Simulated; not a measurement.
Reaction (substitution at a C–N bond): `NC/C=C\F` + H–F → `F/C=C\CF` + NH₃

Isolated molecules relaxed with PBE0-D4/def2-TZVP; ΔE leaves out vibrations. CCSD(T)/CBS adds triple-zeta CCSD(T) − MP2 to the extrapolated MP2 energy (def2 sets, frozen cores). This one scheme is used for every species. Double bonds are as drawn, so ΔE can hold a change between cis and trans. DFT in def2-TZVPP. One conformer a species, not always the lowest.

Problem. Is it downhill or uphill in electronic energy at CCSD(T)/CBS, and by how much? (Estimate.)

Solution. The program gave: Uphill: ΔE = +3.4 kcal/mol.

Problem. What do these levels give: ωB97M-V, PBE0, HF/def2-TZVPP, CCSD/def2-TZVPP, HF/def2-QZVPP, MP2/def2-QZVPP? (Estimate.)

Solution. The calculation gave: ωB97M-V 1.3, PBE0 1.7, HF/def2-TZVPP -0.8, CCSD/def2-TZVPP 2.5, HF/def2-QZVPP -0.8, MP2/def2-QZVPP 4.9 kcal/mol.

Largest T1 diagnostic among the species: 0.012.

From PBE to PBE0 (25 % exact exchange), in def2-TZVPP and without D4, ΔE moves by +1.0 kcal/mol. The D4 term adds +1.2 kcal/mol with B3LYP and +0.7 kcal/mol with PBE0; it sums over pairs of atoms, weighted by their polarisabilities, and B3LYP, whose exchange is more repulsive, gets the larger term. In def2-TZVPP, CCSD(T) changes the Hartree–Fock value by +3.6 kcal/mol (the triples alone add +0.3 kcal/mol) and MP2 changes it by +5.3 kcal/mol.

B3LYP here is the variant with VWN-RPA as its local correlation; programs differ in this.

Wall-clock times of runs on species here (2 to 11 atoms): B97M-V/def2-TZVPP single point (3 runs), 0.45 to 12 s each on 2 threads; CCSD(T)/def2-TZVPP single point (4 runs), 0.25 s to 2.4 min each on 2 to 4 threads. They ran on AMD EPYC 7R13 or Arm Neoverse V2 (where recorded). Some hosts were shared, and the program was a development build.
